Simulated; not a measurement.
# BFH5P: rigid torsion scan in Python

Aim: a rigid torsion scan, for BFH5P, run from a script. SMILES: F[BH2-][PH3+].

All numbers are computed with an electronic-structure code, driven from Python. Level of theory: PBE/def2-SVP.

**1. Starting point**

Bond lengths: F1–B2 1.454 Å, B2–P3 1.893 Å, B2–H4 1.191 Å, B2–H5 1.191 Å, P3–H6 1.408 Å, P3–H7 1.408 Å, P3–H8 1.408 Å. Angles: F1–B2–P3 109.5°, F1–B2–H4 109.5°, F1–B2–H5 109.5°, P3–B2–H4 109.4°, P3–B2–H5 109.4°, H4–B2–H5 109.5°, B2–P3–H6 109.4°, B2–P3–H7 109.4°, B2–P3–H8 109.4°, H6–P3–H7 109.5°, H6–P3–H8 109.5°, H7–P3–H8 109.5°.

The script holds or builds the structure itself.

**2. The script**

torsion_bfh5p.py reads:

```python
"""Energy of BFH5P as one group turns about a bond."""

import warnings

import dft as az
from ase import Atoms


def main() -> None:
    warnings.simplefilter("ignore", az.DeckWarning)

    atoms = Atoms(["F", "B", "P", "H", "H", "H", "H", "H"], positions=[
        [1.6254, 0.1613, -1.1049],
        [0.9474, -0.0571, 0.1624],
        [-0.9249, 0.0444, -0.098],
        [1.2312, -1.134, 0.5844],
        [1.285, 0.7772, 0.9425],
        [-1.2602, 1.3174, -0.5965],
        [-1.3237, -0.942, -1.0198],
        [-1.5801, -0.1672, 1.1298],
    ])

    # relax first, so that the scan starts from a minimum
    first = (
        az.Crystal.molecule_from_ase(atoms).calculation()
        .basis(gaussian="def2-SVP")
        .functional("PBE")
        .scf(lower_state_search="off")
        .relax(force_tolerance=0.02, max_steps=80)  # relax until the tolerances are met
    )
    atoms.positions = first.run(threads=1).report["positions_ang"]

    start = atoms.get_dihedral(5, 2, 1, 0)
    energies = {}
    for turn in range(0, 360, 30):
        turned = atoms.copy()
        turned.set_dihedral(5, 2, 1, 0, start + turn, indices=[0, 1, 3, 4])
        base = (
            az.Crystal.molecule_from_ase(turned).calculation()
            .basis(gaussian="def2-SVP")
            .functional("PBE")
            .scf(lower_state_search="off")
        )
        energies[round((start + turn) % 360)] = base.run(threads=1).report["free_energy_ev"]
    floor = min(energies.values())
    print("dihedral H5-P2-B1-F0 (deg)   E - E(min) (eV)")
    for angle, e in sorted(energies.items()):
        print(f"{angle:8d} {(e - floor):14.3f}  " + "#" * int(30 * (e - floor) / max(max(energies.values()) - floor, 1e-9)))


if __name__ == "__main__":
    main()
```

**3. The input behind the calls**

The package turns the script's settings into the engine's input (first run):

```yaml
crystal:
  periodic: [false, false, false]
  atoms:
    - { symbol: F, position_ang: [1.6254, 0.1613, -1.1049] }
    - { symbol: B, position_ang: [0.9474, -0.0571, 0.1624] }
    - { symbol: P, position_ang: [-0.9249, 0.0444, -0.098] }
    - { symbol: H, position_ang: [1.2312, -1.134, 0.5844] }
    - { symbol: H, position_ang: [1.285, 0.7772, 0.9425] }
    - { symbol: H, position_ang: [-1.2602, 1.3174, -0.5965] }
    - { symbol: H, position_ang: [-1.3237, -0.942, -1.0198] }
    - { symbol: H, position_ang: [-1.5801, -0.1672, 1.1298] }
basis:
  gaussian:
    orbitals: def2-SVP
hamiltonian:
  xc: pbe
scf:
  lower_state_search: "off"
relax:
  f_tol: 0.02
  max_steps: 80
```

**4. The run**

Started as:

```sh
$ python torsion_bfh5p.py
```

The log of the run:

```text
dihedral H5-P2-B1-F0 (deg)   E - E(min) (eV)
      26          0.129  #########################
      56          0.083  ################
      86          0.113  ######################
     116          0.152  ##############################
     146          0.113  ######################
     176          0.083  ################
     206          0.129  #########################
     236          0.147  #############################
     266          0.062  ############
     296          0.000
     326          0.062  ############
     356          0.147  #############################
```

It took 21 s on 1 thread of Arm Neoverse V1, shared host; peak memory 0.19 GiB.

A comment line of the script is reworded here; the code is as run.

**5. How the relaxation of run 0 went**

Step by step:

```
step  E - E(step 1) (eV)  largest force component (eV/Å)
   1              0.0000                          2.4415
   2             -0.4090                          1.3129
   3             -0.4723                          0.7397
   4             -0.5062                          0.2895
   5             -0.5111                          0.1222
   6             -0.5161                          0.1362
   7             -0.5177                          0.0583
   8             -0.5180                          0.0190
```

Step 1 is the start.

Before: Bond lengths: F1–B2 1.454 Å, B2–P3 1.893 Å, B2–H4 1.191 Å, B2–H5 1.191 Å, P3–H6 1.408 Å, P3–H7 1.408 Å, P3–H8 1.408 Å. Angles: F1–B2–P3 109.5°, F1–B2–H4 109.5°, F1–B2–H5 109.5°, P3–B2–H4 109.4°, P3–B2–H5 109.4°, H4–B2–H5 109.5°, B2–P3–H6 109.4°, B2–P3–H7 109.4°, B2–P3–H8 109.4°, H6–P3–H7 109.5°, H6–P3–H8 109.5°, H7–P3–H8 109.5°.

After: Bond lengths: F1–B2 1.380 Å, B2–P3 2.066 Å, B2–H4 1.236 Å, B2–H5 1.236 Å, P3–H6 1.434 Å, P3–H7 1.434 Å, P3–H8 1.427 Å. Angles: F1–B2–P3 111.1°, F1–B2–H4 116.5°, F1–B2–H5 116.5°, P3–B2–H4 96.5°, P3–B2–H5 96.5°, H4–B2–H5 115.4°, B2–P3–H6 122.9°, B2–P3–H7 122.9°, B2–P3–H8 109.6°, H6–P3–H7 98.3°, H6–P3–H8 99.2°, H7–P3–H8 99.2°.

Run 0 is this relaxation; the runs after it count from 1.

**6. The engine's runs**

From the records of these 12 runs:

```csv
run,turn (°),energy from run 1 (eV),SCF cycles,CPU time (s)
1,0,0.0000,17,0.82
2,30,0.0617,17,0.82
3,60,0.1472,17,0.82
4,90,0.1293,17,0.81
5,120,0.0829,17,0.82
6,150,0.1134,17,0.81
7,180,0.1520,17,0.81
8,210,0.1134,17,0.83
9,240,0.0829,17,0.82
10,270,0.1293,17,0.82
11,300,0.1472,17,0.81
12,330,0.0617,17,0.81
```

**7. What came out**

| quantity | value |
| --- | --- |
| runs compared | 12 |
| range of energy | 0.152 eV |
| lowest point, turn (°) | 0 |

**Reading.** The lowest point is at 296° and the highest at 116°, 0.152 eV (14.7 kJ/mol) above it, with the rest of the molecule held. Run 0: The relaxation took 7 moves; the largest shift is 0.269 Å. The scan is rigid and the energies are electronic, in a modest basis. With rigid groups the curve can differ much from the relaxed path, the start wasn't checked as a minimum of this torsion, and equivalent turns needn't return to the same energy.
